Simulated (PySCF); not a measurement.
Isomers of C5H8S. Method used: PBE0-D3(BJ)/def2-SVP geometry optimisation, gas phase (PySCF 2.14.0). Energies are electronic, without zero-point or thermal terms, for one conformer each. No frequencies were run at this level. Point groups hold within 0.08 Å.

Question: Order them by energy at this level, lowest first, and give relative energies in kcal/mol.
A. `[CH:1]1=[CH:2][S:3][CH2:4][CH2:5][CH2:6]1` with C1–C2–S3–C4 10°, C2–S3–C4–C5 -42°, S3–C4–C5–C6 65°, C4–C5–C6–C1 -50°
B. `[CH2:1]=[CH:2]/[CH:3]=[CH:4]\[S:5][CH3:6]` with C1–C2–C3–C4 180°, C3–C4–S5–C6 180°

Answer: A (0.0), B (24.0).

| SMILES | E (Eh) | E rel (kcal/mol) | dipole (D) | point group | A, B, C (MHz) |
| --- | --- | --- | --- | --- | --- |
| C1=CSCCC1 | -592.89705 | 0.0 | 1.65 | C1 | 4455, 3109, 1961 |
| C=C/C=C\SC | -592.85875 | 24.0 | 1.81 | Cs | 11392, 1234, 1121 |

How do the relative energies change in single points at PBE0/pcSseg-1 (no added dispersion term) on the same geometries?

```json
{"SMILES": "C1=CSCCC1", "PBE0-D3(BJ)/def2-SVP (kcal/mol)": "0.0", "PBE0/pcSseg-1 (kcal/mol)": "0.0", "shift": "0.0"}
{"SMILES": "C=C/C=C\\SC", "PBE0-D3(BJ)/def2-SVP (kcal/mol)": "24.0", "PBE0/pcSseg-1 (kcal/mol)": "21.1", "shift": "-2.9"}
```

Each column counts from its own lowest isomer. The order is unchanged; the largest shift is 2.9 kcal/mol.

Wall times with 14 atoms in the input: PBE0/pcSseg-1 NMR shielding (2 runs), 11 to 16 s each; PBE0-D3(BJ)/def2-SVP geometry optimisation (2 runs), 26 to 46 s each. They ran on one thread (processor not recorded). This isn't a like-for-like benchmark.
